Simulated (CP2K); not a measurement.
# C2H3Cl2F (1,1-dichloro-1-fluoroethane): B3LYP/6-31G(d) (spherical functions)

Aim: the vertical ionisation energy of C2H3Cl2F (1,1-dichloro-1-fluoroethane) at B3LYP/6-31G* (spherical functions), from 2 runs. 

Program for the calculation: CP2K 2026.2.

2 further runs of the same task are left out: 2 that didn't finish.

## (1) The molecule

C2H3Cl2F: 8 atoms, total charge 0, spin state singlet. SMILES: `CC(F)(Cl)Cl`. The shape is that of a PBE0-D4/def2-TZVP optimisation.

Bond lengths: C1–C2 1.502 Å, C2–F3 1.348 Å, C2–Cl4 1.776 Å, C2–Cl5 1.776 Å, C1–H6 1.091 Å, C1–H7 1.091 Å, C1–H8 1.088 Å. Some angles: C1–C2–F3 110.1°, C1–C2–Cl4 111.1°, C1–C2–Cl5 111.1°, F3–C2–Cl4 107.6°, F3–C2–Cl5 107.6°, Cl4–C2–Cl5 109.3°, C2–C1–H6 108.9°, C2–C1–H7 108.9°, C2–C1–H8 110.1°, H6–C1–H7 109.8°.

## (2) The energy at B3LYP/6-31G(d) (spherical functions)

Input file molecule.xyz:

```xyz
8

C     -0.133500    -0.505900     0.646300
C      0.199400     0.391300    -0.511300
F      1.523600     0.643200    -0.537400
Cl    -0.232400    -0.372700    -2.055900
Cl    -0.641100     1.950200    -0.373000
H      0.163400    -0.011800     1.572000
H      0.414900    -1.442000     0.535900
H     -1.202100    -0.709300     0.667600
```

Input file calc.inp:

```
&GLOBAL
  PROJECT calc
  RUN_TYPE ENERGY
  PRINT_LEVEL MEDIUM
&END GLOBAL

&FORCE_EVAL
  METHOD QS
  &DFT
    BASIS_SET_FILE_NAME ./6_31gs.basis
    POTENTIAL_FILE_NAME POTENTIAL
    &QS
      METHOD GAPW
      EPS_DEFAULT 1.0E-10
    &END QS
    &MGRID
      CUTOFF 280
      REL_CUTOFF 50
      NGRIDS 4
    &END MGRID
    &POISSON
      PERIODIC NONE
      POISSON_SOLVER MULTIPOLE
    &END POISSON
    &SCF
      SCF_GUESS ATOMIC
      EPS_SCF 1.0E-07
      MAX_SCF 100
      ADDED_MOS 3
      &DIAGONALIZATION
        ALGORITHM STANDARD
      &END DIAGONALIZATION
      &MIXING
        METHOD DIRECT_P_MIXING
        ALPHA 0.4
      &END MIXING
    &END SCF
    &XC
      &XC_FUNCTIONAL
        &HYB_GGA_XC_B3LYP
        &END HYB_GGA_XC_B3LYP
      &END XC_FUNCTIONAL
      &HF
        FRACTION 0.2
        &SCREENING
          EPS_SCHWARZ 1.0E-10
        &END SCREENING
        &MEMORY
          MAX_MEMORY 1050
        &END MEMORY
      &END HF
    &END XC
    &PRINT
      &MOMENTS
        PERIODIC F
        REFERENCE COM
        MAX_MOMENT 1
      &END MOMENTS
      &MO ON
        ENERGIES T
        OCCUPATION_NUMBERS T
        NDIGITS 6
        &EACH
          QS_SCF 0
        &END EACH
        ADD_LAST NUMERIC
      &END MO
      &LOWDIN ON
      &END LOWDIN
      &HIRSHFELD OFF
      &END HIRSHFELD
    &END PRINT
  &END DFT
  &SUBSYS
    &CELL
      ABC 9.7 10.4 10.6
      PERIODIC NONE
    &END CELL
    &TOPOLOGY
      COORD_FILE_NAME molecule.xyz
      COORD_FILE_FORMAT XYZ
      &CENTER_COORDINATES
      &END CENTER_COORDINATES
    &END TOPOLOGY
    &KIND C
      BASIS_SET 6-31Gs
      POTENTIAL ALL
      LEBEDEV_GRID 194
      RADIAL_GRID 100
    &END KIND
    &KIND F
      BASIS_SET 6-31Gs
      POTENTIAL ALL
      LEBEDEV_GRID 194
      RADIAL_GRID 100
    &END KIND
    &KIND Cl
      BASIS_SET 6-31Gs
      POTENTIAL ALL
      LEBEDEV_GRID 194
      RADIAL_GRID 100
    &END KIND
    &KIND H
      BASIS_SET 6-31Gs
      POTENTIAL ALL
      LEBEDEV_GRID 194
      RADIAL_GRID 100
    &END KIND
  &END SUBSYS
&END FORCE_EVAL
```

Run with:

```console
$ OMP_NUM_THREADS=1 cp2k.psmp calc.inp > calc.out
```

The program printed:

```text
CP2K| version string:                                       CP2K version 2026.2
 CP2K| Input file name                                                  calc.inp

 GLOBAL| Basis set file name                                      ./6_31gs.basis
 GLOBAL| Potential file name                                           POTENTIAL
 GLOBAL| Coordinate file name                                       molecule.xyz
 GLOBAL| Method name                                                        CP2K
 GLOBAL| Project name                                                       calc
 GLOBAL| Run type                                                         ENERGY
 GLOBAL| FFT library                                                       FFTW3
 GLOBAL| Diagonalization library                                       ScaLAPACK
 GLOBAL| Global print level                                               MEDIUM
 GLOBAL| Total number of message passing processes                             1
 GLOBAL| Number of threads for this process                                    1
 GLOBAL| CPU model name                                                  UNKNOWN

 CELL| Volume [angstrom^3]:                                          1069.328000
 CELL| Vector a [angstrom]:       9.700     0.000     0.000   |a| =     9.700000
 CELL| Vector b [angstrom]:       0.000    10.400     0.000   |b| =    10.400000
 CELL| Vector c [angstrom]:       0.000     0.000    10.600   |c| =    10.600000
 CELL| Angle (b,c), alpha [degree]:                                    90.000000
 CELL| Angle (a,c), beta  [degree]:                                    90.000000
 CELL| Angle (a,b), gamma [degree]:                                    90.000000
 CELL| Numerically orthorhombic:                                             YES
 CELL| Periodicity                                                          NONE

 GENERATE|  Preliminary Number of Bonds generated:                             0
 GENERATE|  Achieved consistency in connectivity generation.

 PW_GRID| Information for grid number                                          1
 PW_GRID| Cutoff [a.u.]                                                     28.3
 PW_GRID| spherical cutoff:                                                   NO
 PW_GRID|   Bounds   1              0      49                Points:          50
 PW_GRID|   Bounds   2              0      49                Points:          50
 PW_GRID|   Bounds   3              0      49                Points:          50
 PW_GRID| Volume element (a.u.^3)  0.5773E-01     Volume (a.u.^3)      7216.1831
 PW_GRID| Grid span                                                    HALFSPACE

 DFT| Spin restricted Kohn-Sham (RKS) calculation                            RKS
 DFT| Multiplicity                                                             1
 DFT| Number of spin states                                                    1
 DFT| Charge                                                                   0
 DFT| Self-interaction correction (SIC)                                       NO
 DFT| Cutoffs: density                                              1.000000E-10
 DFT|          gradient                                             1.000000E-10
 DFT|          tau                                                  1.000000E-10
 DFT|          cutoff_smoothing_range                               0.000000E+00
 DFT| XC density smoothing                                                  NONE
 DFT| XC derivatives                                                          PW

 FUNCTIONAL| HYB_GGA_XC_B3LYP:
 FUNCTIONAL| {scale=1.000, spin-unpolarized}

[... 273 lines left out ...]
                  Iteration          Convergence                     Energy [au]
[... 7 lines left out ...]
 Energy components [Hartree]           Total Energy ::          -37.403130520657
                                        Band Energy ::          -21.137719334779
                                     Kinetic Energy ::           37.531727018005
                                   Potential Energy ::          -74.934857538662
[... 1 line left out ...]
                                        Core Energy ::          -50.411633239498
                                          XC Energy ::           -4.766986239681
                                     Coulomb Energy ::           17.775488958523
[... 21 lines left out ...]
                  Iteration          Convergence                     Energy [au]
[... 9 lines left out ...]
 Energy components [Hartree]           Total Energy ::          -99.032178648584
                                        Band Energy ::          -52.291912220888
                                     Kinetic Energy ::           99.049432310898
                                   Potential Energy ::         -198.081610959483
[... 1 line left out ...]
                                        Core Energy ::         -139.185159487625
                                          XC Energy ::           -9.669580782234
                                     Coulomb Energy ::           49.822561621274
[... 21 lines left out ...]
                  Iteration          Convergence                     Energy [au]
[... 8 lines left out ...]
 Energy components [Hartree]           Total Energy ::         -458.599895709129
                                        Band Energy ::         -264.299944442513
                                     Kinetic Energy ::          459.037698925146
                                   Potential Energy ::         -917.637594634275
[... 1 line left out ...]
                                        Core Energy ::         -634.822066399939
                                          XC Energy ::          -26.660740270029
                                     Coulomb Energy ::          202.882910960839
[... 22 lines left out ...]
                  Iteration          Convergence                     Energy [au]
[... 5 lines left out ...]
 Energy components [Hartree]           Total Energy ::           -0.441349659850
                                        Band Energy ::           -0.216801195853
                                     Kinetic Energy ::            0.454184052333
                                   Potential Energy ::           -0.895533712183
[... 1 line left out ...]
                                        Core Energy ::           -0.496336881879
                                          XC Energy ::           -0.243413638209
                                     Coulomb Energy ::            0.298400860238
[... 19 lines left out ...]
  Step     Update method      Time    Convergence         Total energy    Change
[... 1 line left out ...]
  Decoupling Energy:                                               0.0000628746
[... 2 lines left out ...]
  Decoupling Energy:                                               0.0000307918
[... 1 line left out ...]
  Decoupling Energy:                                               0.0000388702
[... 1 line left out ...]
  Decoupling Energy:                                               0.0000509157
[... 1 line left out ...]
  Decoupling Energy:                                               0.0000600212
[... 1 line left out ...]
  Decoupling Energy:                                               0.0000752173
     6 DIIS/Diag.  0.26E-02    1.5     0.00262938     -1098.2362557314  7.55E-02
  Decoupling Energy:                                               0.0000760182
     7 DIIS/Diag.  0.59E-02    1.5     0.00463599     -1098.2361945002  6.12E-05
  Decoupling Energy:                                               0.0000746889
     8 DIIS/Diag.  0.46E-03    1.5     0.00039391     -1098.2362722928 -7.78E-05
  Decoupling Energy:                                               0.0000744979
     9 DIIS/Diag.  0.70E-04    1.5     0.00004135     -1098.2362726919 -3.99E-07
  Decoupling Energy:                                               0.0000745496
    10 DIIS/Diag.  0.36E-04    1.5     0.00000881     -1098.2362726965 -4.60E-09
  Decoupling Energy:                                               0.0000745432
    11 DIIS/Diag.  0.48E-05    1.5     0.00000174     -1098.2362726969 -3.77E-10
  Decoupling Energy:                                               0.0000745415
    12 DIIS/Diag.  0.97E-06    1.5     0.00000048     -1098.2362726969 -1.61E-11
  Decoupling Energy:                                               0.0000745413
    13 DIIS/Diag.  0.39E-06    1.5     0.00000026     -1098.2362726969 -1.59E-12
  Decoupling Energy:                                               0.0000745415
    14 DIIS/Diag.  0.23E-06    1.5     0.00000008     -1098.2362726969 -2.27E-13

  *** SCF run converged in    14 steps ***

  Electronic density on regular grids:        -33.1621807159       24.8378192841
  Core density on regular grids:               58.0000000000        0.0000000000
  Hard and soft densities (Lebedev):          -71.2064827823      -46.3686384140
  Total Rho_soft + Rho1_hard - Rho1_soft      -58.0000250842
  Total charge density (r-space):              -0.0000250842
  Total Rho_soft + Rho0_soft (g-space):        -0.0000276631

  Overlap energy of the core charge distribution:               0.00000280762942
  Self energy of the core charge distribution:               -564.70515759292732
  Core Hamiltonian energy:                                   -548.83596640186522
  Hartree energy:                                             137.33007526354695
  Exchange-correlation energy:                                -12.67749278789170
  Hartree-Fock Exchange energy:                               -15.32742058139596

  GAPW| Exc from hard and soft atomic rho1:                   -51.02614251150313
  GAPW| local Eh = 1 center integrals:                        -42.99417089252518

  Total energy:                                             -1098.23627269693202

 MO| EIGENVALUES AND OCCUPATION NUMBERS
 MO|
 MO|  Index      Eigenvalue [a.u.]        Eigenvalue [eV]             Occupation
 MO|      1            -101.538023           -2762.990114               2.000000
 MO|      2            -101.538003           -2762.989589               2.000000
 MO|      3             -24.723452            -672.759334               2.000000
[... 28 lines of this table left out ...]
 MO|     32               0.106758               2.905041               0.000000
 MO| Sum:                                                              58.000000
 MO| E(Fermi):           -0.310952 a.u.         -8.461426 eV
 MO| Band gap:            0.299773 a.u.          8.157241 eV

 !-----------------------------------------------------------------------------!
                     Mulliken Population Analysis

 #  Atom  Element  Kind  Atomic population                           Net charge
       1     C        1          6.457463                             -0.457463
       2     C        1          5.838735                              0.161265
       3     F        2          9.268338                             -0.268338
[... 4 lines of this table left out ...]
       8     H        4          0.811046                              0.188954
 # Total charge                             58.000000                 -0.000000

 !-----------------------------------------------------------------------------!

 LOWDIN POPULATION ANALYSIS

 #  Atom  Element  Kind  Atomic population                           Net charge
       1     C        1          6.378896                             -0.378896
       2     C        1          6.012005                             -0.012005
       3     F        2          9.103657                             -0.103657
[... 4 lines of this table left out ...]
       8     H        4          0.845317                              0.154683
 # Total charge                             58.000000                  0.000000

 ELECTRIC/MAGNETIC MOMENTS
  Reference Point [Bohr]              8.83135199     10.39007449      8.98776378
  Charges
    Electronic=    -58.00000000    Core=    58.00000000    Total=     0.00000000
  Dipoles are based on the traditional operator.
  Dipole moment [Debye]
    X= -0.3483441E+00 Y= -0.1226784E+01 Z=  0.1609854E+01  Total=      2.0537704

 ENERGY| Total FORCE_EVAL ( QS ) energy [hartree]          -1098.236272696932019

 MEMORY| Estimated peak process memory [MiB]                                 628

 -------------------------------------------------------------------------------
 ----                             MULTIGRID INFO                            ----
 -------------------------------------------------------------------------------
 count for grid        1:          14163          cutoff [a.u.]          140.00
 count for grid        2:           1228          cutoff [a.u.]           46.67
 count for grid        3:            335          cutoff [a.u.]           15.56
 count for grid        4:             20          cutoff [a.u.]            5.19
 total gridlevel count  :          15746

 -------------------------------------------------------------------------------
 -                                                                             -
 -                                T I M I N G                                  -
 -                                                                             -
 -------------------------------------------------------------------------------
 SUBROUTINE                       CALLS  ASD         SELF TIME        TOTAL TIME
                                MAXIMUM       AVERAGE  MAXIMUM  AVERAGE  MAXIMUM
 CP2K                                 1  1.0    0.017    0.017   26.499   26.499
 qs_energies                          1  2.0    0.000    0.000   26.148   26.148
 scf_env_do_scf                       1  3.0    0.000    0.000   25.969   25.969
 scf_env_do_scf_inner_loop           14  4.0    0.001    0.001   25.969   25.969
 qs_ks_update_qs_env                 14  5.0    0.000    0.000   24.602   24.602
 rebuild_ks_matrix                   14  6.0    0.000    0.000   24.601   24.601
 qs_ks_build_kohn_sham_matrix        14  7.0    0.002    0.002   24.601   24.601
 qs_vxc_create                       14  8.0    0.000    0.000   10.269   10.269
 xc_vxc_pw_create                    14  9.0    0.079    0.079   10.269   10.269
 xc_functional_eval                 238 10.1    0.002    0.002    8.954    8.954
 libxc_lda_eval                     238 11.1    8.949    8.949    8.953    8.953
 xc_rho_set_and_dset_create          14 10.0    0.055    0.055    7.933    7.933
 calculate_vxc_atom                  14  8.0    0.377    0.377    6.001    6.001
 fft_wrap_pw1pw2                    257 10.3    0.004    0.004    5.790    5.790
 hfx_ks_matrix                       14  8.0    0.000    0.000    5.626    5.626
 -------------------------------------------------------------------------------

 -------------------------------------------------------------------------------
```

Wall time 27 s (1 thread of Arm Neoverse V1, shared host); peak memory 0.61 GiB.

(Part 1 of 2 ends here.)
